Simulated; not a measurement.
Input (B3LYP-D3(BJ)/def2-TZVP):

Input:
```yaml
crystal:
  periodic: [false, false, false]
  atoms:
    - {symbol: C, position_ang: [0.21584903, 0.01045102, 1.09918760]}
    - {symbol: C, position_ang: [0.24458907, -0.63229710, -0.31576137]}
    - {symbol: C, position_ang: [0.21644802, 0.66846911, -0.30894366]}
    - {symbol: H, position_ang: [-0.94707991, -0.01656139, 1.47261512]}
    - {symbol: H, position_ang: [0.15317984, -1.48681197, -0.98449057]}
    - {symbol: H, position_ang: [0.08833871, 1.52570122, -0.96804656]}
basis:
  gaussian:
    orbitals: def2-TZVP
hamiltonian:
  xc: b3lyp
  dispersion: d3bj
total_charge: -1
relax: {f_tol: 0.002, max_steps: 150}
```

Output:

```
Functional definition: B3LYP
integrals: 0.02 GiB planned
672 factors; their error is unknown
mean field: 0.29 GiB planned
mean field evaluation 1: about -3153.1586 eV, gradient 3.0e1 eV
mean field evaluation 2: about -3149.4054 eV, gradient 4.7e1 eV
mean field evaluation 4: about -3155.7189 eV, gradient 1.8e0 eV
mean field evaluation 8: about -3155.7194 eV, gradient 4.5e-2 eV
mean field evaluation 16: about -3155.7194 eV, gradient 5.2e-6 eV
mean field -3155.71938773 eV, -115.9705484755 hartree, gradient 5.3e-6 eV, S^2 0.000000; 0 other end points of the search recorded, 0 dependent functions left out
the calculation of the forces begins
reference -3155.71960564 eV, -115.9705564838 hartree; 11, 11 occupied and 100, 100 virtual orbitals, 672 factors
relax step   1: F+E_penalty+E_count = -3155.86159192 eV  Δ(F+E_penalty+E_count) = +0.000e0 eV  max|allowed force component| = 1.503e0 eV/Å  Δτ_max = 0.0000 Å  (28 SCF iters, accepted)
these checks for a lower state are left out or cut short: starts, cluster_reference, orbital_swaps, neighbouring_geometries, increment
integrals: 0.02 GiB planned
672 factors; their error is unknown
mean field: 0.29 GiB planned
mean field -3155.79785752 eV, -115.9734321872 hartree, gradient 1.4e-5 eV, S^2 0.000000; 0 other end points of the search recorded, 0 dependent functions left out
the calculation of the forces begins
reference -3155.79806961 eV, -115.9734399815 hartree; 11, 11 occupied and 100, 100 virtual orbitals, 672 factors
relax step   2: F+E_penalty+E_count = -3155.93992337 eV  Δ(F+E_penalty+E_count) = -7.833e-2 eV  max|allowed force component| = 9.581e-1 eV/Å  Δτ_max = 0.0284 Å  (32 SCF iters, accepted)
these checks for a lower state are left out or cut short: starts, cluster_reference, orbital_swaps, neighbouring_geometries, increment
integrals: 0.02 GiB planned
672 factors; their error is unknown
mean field: 0.29 GiB planned
mean field -3155.84294890 eV, -115.9750892649 hartree, gradient 7.4e-6 eV, S^2 0.000000; 0 other end points of the search recorded, 0 dependent functions left out
the calculation of the forces begins
reference -3155.84315253 eV, -115.9750967481 hartree; 11, 11 occupied and 100, 100 virtual orbitals, 672 factors
relax step   3: F+E_penalty+E_count = -3155.98465610 eV  Δ(F+E_penalty+E_count) = -4.473e-2 eV  max|allowed force component| = 8.748e-1 eV/Å  Δτ_max = 0.0923 Å  (31 SCF iters, accepted)
these checks for a lower state are left out or cut short: starts, cluster_reference, orbital_swaps, neighbouring_geometries, increment
integrals: 0.02 GiB planned
672 factors; their error is unknown
mean field: 0.29 GiB planned
mean field evaluation 32: about -3155.7321 eV, gradient 5.5e0 eV
mean field -3155.84201327 eV, -115.9750548813 hartree, gradient 2.3e-5 eV, S^2 0.000000; 0 other end points of the search recorded, 0 dependent functions left out
the calculation of the forces begins
reference -3155.84221775 eV, -115.9750623955 hartree; 11, 11 occupied and 100, 100 virtual orbitals, 672 factors
relax step   4: F+E_penalty+E_count = -3155.98420589 eV  Δ(F+E_penalty+E_count) = +4.502e-4 eV  max|allowed force component| = 8.121e-1 eV/Å  Δτ_max = 0.0626 Å  (31 SCF iters, rejected (line search))
these checks for a lower state are left out or cut short: starts, cluster_reference, orbital_swaps, neighbouring_geometries, increment
integrals: 0.02 GiB planned
672 factors; their error is unknown
mean field: 0.29 GiB planned
mean field -3155.86902642 eV, -115.9760475961 hartree, gradient 2.2e-5 eV, S^2 0.000000; 0 other end points of the search recorded, 0 dependent functions left out
the calculation of the forces begins
reference -3155.86923160 eV, -115.9760551363 hartree; 11, 11 occupied and 100, 100 virtual orbitals, 672 factors
relax step   5: F+E_penalty+E_count = -3156.01089894 eV  Δ(F+E_penalty+E_count) = -2.624e-2 eV  max|allowed force component| = 1.963e-1 eV/Å  Δτ_max = 0.0307 Å  (32 SCF iters, accepted)
these checks for a lower state are left out or cut short: starts, cluster_reference, orbital_swaps, neighbouring_geometries, increment
integrals: 0.02 GiB planned
672 factors; their error is unknown
mean field: 0.29 GiB planned
mean field -3155.86990948 eV, -115.9760800478 hartree, gradient 1.8e-5 eV, S^2 0.000000; 0 other end points of the search recorded, 0 dependent functions left out
the calculation of the forces begins
reference -3155.87011440 eV, -115.9760875786 hartree; 11, 11 occupied and 100, 100 virtual orbitals, 672 factors
relax step   6: F+E_penalty+E_count = -3156.01188792 eV  Δ(F+E_penalty+E_count) = -9.890e-4 eV  max|allowed force component| = 1.090e-1 eV/Å  Δτ_max = 0.0100 Å  (34 SCF iters, accepted)
these checks for a lower state are left out or cut short: starts, cluster_reference, orbital_swaps, neighbouring_geometries, increment
integrals: 0.02 GiB planned
672 factors; their error is unknown
mean field: 0.29 GiB planned
mean field -3155.87103996 eV, -115.9761215922 hartree, gradient 2.3e-5 eV, S^2 0.000000; 0 other end points of the search recorded, 0 dependent functions left out
the calculation of the forces begins
reference -3155.87124509 eV, -115.9761291307 hartree; 11, 11 occupied and 100, 100 virtual orbitals, 672 factors
relax step   7: F+E_penalty+E_count = -3156.01300329 eV  Δ(F+E_penalty+E_count) = -1.115e-3 eV  max|allowed force component| = 2.927e-2 eV/Å  Δτ_max = 0.0123 Å  (32 SCF iters, accepted)
these checks for a lower state are left out or cut short: starts, cluster_reference, orbital_swaps, neighbouring_geometries, increment
integrals: 0.02 GiB planned
672 factors; their error is unknown
mean field: 0.29 GiB planned
mean field evaluation 64: about -3155.8710 eV, gradient 8.2e-3 eV
mean field -3155.87098219 eV, -115.9761194694 hartree, gradient 2.1e-5 eV, S^2 0.000000; 0 other end points of the search recorded, 0 dependent functions left out
the calculation of the forces begins
reference -3155.87118748 eV, -115.9761270135 hartree; 11, 11 occupied and 100, 100 virtual orbitals, 672 factors
relax step   8: F+E_penalty+E_count = -3156.01294568 eV  Δ(F+E_penalty+E_count) = +5.760e-5 eV  max|allowed force component| = 3.052e-2 eV/Å  Δτ_max = 0.0081 Å  (33 SCF iters, rejected (line search))
these checks for a lower state are left out or cut short: starts, cluster_reference, orbital_swaps, neighbouring_geometries, increment
integrals: 0.02 GiB planned
672 factors; their error is unknown
mean field: 0.29 GiB planned
mean field -3155.87112159 eV, -115.9761245921 hartree, gradient 2.3e-5 eV, S^2 0.000000; 0 other end points of the search recorded, 0 dependent functions left out
the calculation of the forces begins
reference -3155.87132697 eV, -115.9761321396 hartree; 11, 11 occupied and 100, 100 virtual orbitals, 672 factors
relax step   9: F+E_penalty+E_count = -3156.01309999 eV  Δ(F+E_penalty+E_count) = -9.671e-5 eV  max|allowed force component| = 8.165e-3 eV/Å  Δτ_max = 0.0040 Å  (34 SCF iters, accepted)
these checks for a lower state are left out or cut short: starts, cluster_reference, orbital_swaps, neighbouring_geometries, increment
integrals: 0.02 GiB planned
672 factors; their error is unknown
mean field: 0.29 GiB planned
mean field -3155.87114597 eV, -115.9761254882 hartree, gradient 1.9e-5 eV, S^2 0.000000; 0 other end points of the search recorded, 0 dependent functions left out
the calculation of the forces begins
reference -3155.87135131 eV, -115.9761330343 hartree; 11, 11 occupied and 100, 100 virtual orbitals, 672 factors
relax step  10: F+E_penalty+E_count = -3156.01311444 eV  Δ(F+E_penalty+E_count) = -1.445e-5 eV  max|allowed force component| = 2.968e-3 eV/Å  Δτ_max = 0.0015 Å  (32 SCF iters, accepted)
these checks for a lower state are left out or cut short: starts, cluster_reference, orbital_swaps, neighbouring_geometries, increment
integrals: 0.02 GiB planned
672 factors; their error is unknown
mean field: 0.29 GiB planned
mean field -3155.87114646 eV, -115.9761255061 hartree, gradient 2.3e-5 eV, S^2 0.000000; 0 other end points of the search recorded, 0 dependent functions left out
the calculation of the forces begins
reference -3155.87135179 eV, -115.9761330517 hartree; 11, 11 occupied and 100, 100 virtual orbitals, 672 factors
relax step  11: F+E_penalty+E_count = -3156.01311539 eV  Δ(F+E_penalty+E_count) = -9.455e-7 eV  max|allowed force component| = 1.411e-3 eV/Å  Δτ_max = 0.0002 Å  (32 SCF iters, accepted)
integrals: 0.02 GiB planned
672 factors; their error is unknown
mean field: 0.29 GiB planned
mean field evaluation 96: about -3149.0323 eV, gradient 4.9e1 eV
mean field -3155.87114646 eV, -115.9761255061 hartree, gradient 1.9e-5 eV, S^2 0.000000; 1 other end points of the search recorded, 0 dependent functions left out
the calculation of the forces begins
reference -3155.87135179 eV, -115.9761330517 hartree; 11, 11 occupied and 100, 100 virtual orbitals, 672 factors
Total energy: -3156.01332071 eV, -115.9813503135 hartree
Atom 0 at     0.185031     0.008625     1.097968 Å, force     0.000393     0.000609     0.000518 eV/Å
Atom 1 at     0.081812    -0.630000    -0.346933 Å, force    -0.000374    -0.000171    -0.000914 eV/Å
Atom 2 at     0.053170     0.661473    -0.341369 Å, force    -0.000142    -0.001411     0.000201 eV/Å
Atom 3 at    -0.854581    -0.016111     1.518111 Å, force    -0.000136     0.000543    -0.000080 eV/Å
Atom 4 at     0.285017    -1.493048    -0.973676 Å, force     0.000270     0.001135    -0.000155 eV/Å
Atom 5 at     0.220876     1.538013    -0.959540 Å, force    -0.000011    -0.000704     0.000429 eV/Å
Dipole moment:    -0.227113    -0.001719    -0.836394 e Å
```
